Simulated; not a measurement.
Relaxation of BClFH2 (5 atoms, charge 0, multiplicity 2), to a largest force component of 0.03 eV/Å in at most 50 steps.

The calculation used UKS PBE-D4/def2-SVP.

```xyz
5
Properties=species:S:1:pos:R:3:forces:R:3
B 0.049 0.000 -0.316 -0.07 0.00 -0.03
Cl -0.017 0.000 2.745 0.01 0.00 0.87
F 1.155 0.000 -1.018 0.03 0.00 0.00
H -1.052 0.000 -0.863 0.03 0.00 0.01
H -0.023 0.000 4.086 0.00 0.00 -0.85
```

Task: Where does it end, and by what steps?

Result: The run ended unconverged. The force dipped under the threshold on the way, but the program's further checks kept it going. After 49 steps the energy has fallen by 0.179 eV; H5 moved furthest, 1.49 Å.

| step | energy less start (eV) | largest force component (eV/Å) | accepted |
| --- | --- | --- | --- |
| 0 | 0.0000 | 0.872 | yes |
| 2 | -0.0118 | 0.467 | yes |
| 4 | -0.0151 | 0.395 | yes |
| 6 | -0.0200 | 0.107 | yes |
| 8 | -0.0149 | 0.559 | no |
| 10 | -0.0204 | 0.411 | no |
| 12 | -0.0288 | 0.155 | yes |
| 14 | -0.0421 | 0.416 | yes |
| 16 | -0.0753 | 0.674 | yes |
| 18 | -0.1235 | 0.523 | yes |
| 20 | -0.1562 | 0.336 | yes |
| 22 | -0.1630 | 0.108 | yes |
| 24 | -0.1641 | 0.024 | yes |
| 26 | -0.1647 | 0.031 | yes |
| 28 | -0.1652 | 0.019 | yes |
| 30 | -0.1628 | 0.309 | no |
| 32 | -0.1670 | 0.068 | yes |
| 34 | -0.1678 | 0.228 | yes |
| 36 | -0.1709 | 0.059 | yes |
| 38 | -0.1712 | 0.027 | yes |
| 40 | -0.1721 | 0.056 | yes |
| 42 | -0.1730 | 0.174 | yes |
| 44 | -0.1742 | 0.100 | yes |
| 46 | -0.1754 | 0.269 | yes |
| 48 | -0.1307 | 1.473 | no |
| 49 | -0.1786 | 0.055 | yes |

```xyz
5
Properties=species:S:1:pos:R:3
B 0.103 0.320 -0.096
Cl -0.591 0.160 2.525
F 0.976 -0.675 -0.094
H -1.052 0.151 -0.475
H 0.677 0.045 2.775
```

Time of the run: 95 s on 1 thread of Arm Neoverse V1, with other jobs on the host, peak memory 0.14 GiB.
